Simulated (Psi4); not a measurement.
# CH5B (BH2Me): B3LYP/def2-TZVP (sweep point 3)

What is the vertical singlet–triplet gap of CH5B (BH2Me) at B3LYP/def2-TZVP (sweep point 3)? 

The calculation is run with Psi4 1.11.

## 1. The structure to begin with

CH5B: 7 atoms, total charge 0, spin state singlet. As SMILES, `[H]B([H])C`. Geometry: relaxed at GFN2-xTB.

Bond lengths: B1–C4 1.565 Å, B1–H2 1.170 Å, B1–H3 1.170 Å, C4–H5 1.093 Å, C4–H6 1.087 Å, C4–H7 1.088 Å. Angles: B1–C4–H5 107.0°, B1–C4–H6 114.5°, B1–C4–H7 113.9°, H2–B1–C4 120.0°, H3–B1–C4 120.6°, H5–C4–H6 106.4°, H5–C4–H7 105.8°, H6–C4–H7 108.6°, H2–B1–H3 119.4°.

## 2. The energy at B3LYP/def2-TZVP (sweep point 3)

input.in

```
memory 1600 MB

molecule geom {
  0 1
  B      0.444840     0.781100     0.006260
  H      1.614940     0.782320     0.008990
  H     -0.129680     1.798100    -0.061390
  C     -0.337160    -0.573970     0.039720
  H     -0.405600    -0.929380    -0.991140
  H     -1.358290    -0.496260     0.405500
  H      0.170950    -1.361910     0.592050
  units angstrom
  symmetry c1
}

set {
  puream               true
  scf_type             pk
  dft_radial_points    99
  dft_spherical_points 590
}

energy("b3lyp/def2-TZVP")
```

Command:

```console
$ psi4 -n 1 input.in input.out
```

input.out:

```text
[...]
  Running in c1 symmetry.
[...]
  Nuclear repulsion =   31.931012594416508
[...]
  Multiplicity = 1
[...]
  Nalpha       = 8
  Nbeta        = 8
[...]
    Number of basis functions: 92
[...]
   @RKS iter   1:   -65.66886396174917   -3.80774e-01   8.40599e-03 DIIS/ADIIS
[...]
   @RKS iter   7:   -65.97353944894172   -5.47129e-08   4.24899e-07 DIIS
[...]
    Orbital Energies [Eh]
    ---------------------
    Doubly Occupied:
       1A    -10.147484     2A     -6.745799     3A     -0.705138
       4A     -0.489755     5A     -0.418674     6A     -0.406124
       7A     -0.338103     8A     -0.328516
[...]
  @RKS Final Energy:   -65.97353944894172
   => Energetics <=
    Nuclear Repulsion Energy =             31.9310125944165080
    One-Electron Energy =                -150.0244153433133647
    Two-Electron Energy =                  61.3192063585562579
    DFT Exchange-Correlation Energy =      -9.1993430586011229
    Empirical Dispersion Energy =           0.0000000000000000
    VV10 Nonlocal Energy =                  0.0000000000000000
    Total Energy =                        -65.9735394489417217
[...]
 Multipole Moments:
 ------------------------------------------------------------------------------------
     Multipole            Electronic (a.u.)      Nuclear  (a.u.)        Total (a.u.)
 ------------------------------------------------------------------------------------
 L = 1.  Multiply by 2.5417464519 to convert [e a0] to [Debye]
 Dipole X            :          0.5150857           -0.6240675           -0.1089818
 Dipole Y            :          0.9341383           -1.1391485           -0.2050102
 Dipole Z            :          0.0907112           -0.1155367           -0.0248255
 Magnitude           :                                                    0.2335006
[...]
```

Run time: 16 s. Hardware: 1 thread of Intel Xeon Platinum 8259CL at 2.50GHz (Skylake/Cascade Lake), shared host; peak memory 0.87 GiB.

## 3. The triplet at the same level

calc.in

```
memory 1600 MB

molecule {
  0 3
  B      0.444840     0.781100     0.006260
  H      1.614940     0.782320     0.008990
  H     -0.129680     1.798100    -0.061390
  C     -0.337160    -0.573970     0.039720
  H     -0.405600    -0.929380    -0.991140
  H     -1.358290    -0.496260     0.405500
  H      0.170950    -1.361910     0.592050
  units angstrom
  symmetry c1
}

set globals {
  reference uks
  puream true
  scf_type pk
  dft_radial_points 99
  dft_spherical_points 590
  maxiter 150
}

result = energy('b3lyp/def2-TZVP')
```

Command:

```console
$ psi4 -n 1 calc.in calc.out
```

calc.out:

```text
[...]
  Running in c1 symmetry.
[...]
  Nuclear repulsion =   31.931012594416508
[...]
  Multiplicity = 3
[...]
  Nalpha       = 9
  Nbeta        = 7
[...]
    Number of basis functions: 92
[...]
   @UKS iter   1:   -65.44650836332178   -1.58418e-01   8.58250e-03 ADIIS/DIIS
[...]
   @UKS iter  14:   -65.77673736182032   -2.16870e-08   3.36329e-07 DIIS
[...]
   @S^2 Observed:                2.005535940E+00
[...]
    Orbital Energies [Eh]
    ---------------------
    Alpha Occupied:
       1A    -10.155819     2A     -6.730783     3A     -0.712824
       4A     -0.547372     5A     -0.454972     6A     -0.409056
       7A     -0.387060     8A     -0.349649     9A     -0.143630
    Alpha Virtual:
      10A      0.031731    11A      0.068105    12A      0.076867
      13A      0.092794    14A      0.119852    15A      0.129109
      16A      0.149270    17A      0.173218    18A      0.182345
      19A      0.206835    20A      0.237400    21A      0.266468
      22A      0.333373    23A      0.391507    24A      0.401960
      25A      0.421153    26A      0.429777    27A      0.431625
[...]
  @UKS Final Energy:   -65.77673736182032
   => Energetics <=
    Nuclear Repulsion Energy =             31.9310125944165080
    One-Electron Energy =                -149.7523645093301639
    Two-Electron Energy =                  61.1865505326793837
    DFT Exchange-Correlation Energy =      -9.1419359795860373
    Empirical Dispersion Energy =           0.0000000000000000
    VV10 Nonlocal Energy =                  0.0000000000000000
    Total Energy =                        -65.7767373618203237
[...]
 Multipole Moments:
 ------------------------------------------------------------------------------------
     Multipole            Electronic (a.u.)      Nuclear  (a.u.)        Total (a.u.)
 ------------------------------------------------------------------------------------
 L = 1.  Multiply by 2.5417464519 to convert [e a0] to [Debye]
 Dipole X            :          0.5177689           -0.6240675           -0.1062985
 Dipole Y            :          1.0200141           -1.1391485           -0.1191344
 Dipole Z            :          0.0922403           -0.1155367           -0.0232964
 Magnitude           :                                                    0.1613540
[...]
```

It took 40 s on 1 thread of Intel Xeon Platinum 8259CL at 2.50GHz (Skylake/Cascade Lake), shared host; peak memory 0.87 GiB.

## 4. Outcome

At B3LYP/def2-TZVP (sweep point 3):

| quantity | value |
| --- | --- |
| singlet: total energy | -65.97354 Eh |
| singlet: dipole moment | 0.59 D |
| singlet: HOMO energy | -8.94 eV |
| singlet: LUMO energy | -1.52 eV |
| singlet: HOMO–LUMO gap | 7.42 eV |
| triplet: total energy | -65.77674 Eh |
| triplet: dipole moment | 0.41 D |
| triplet: HOMO energy (highest over α and β) | -3.91 eV |
| triplet: ⟨S²⟩ | 2.006 |
| vertical energy of the triplet above the singlet | 5.355 eV |

**Reading.** At this shape the triplet lies 5.36 eV (517 kJ/mol) above the singlet.
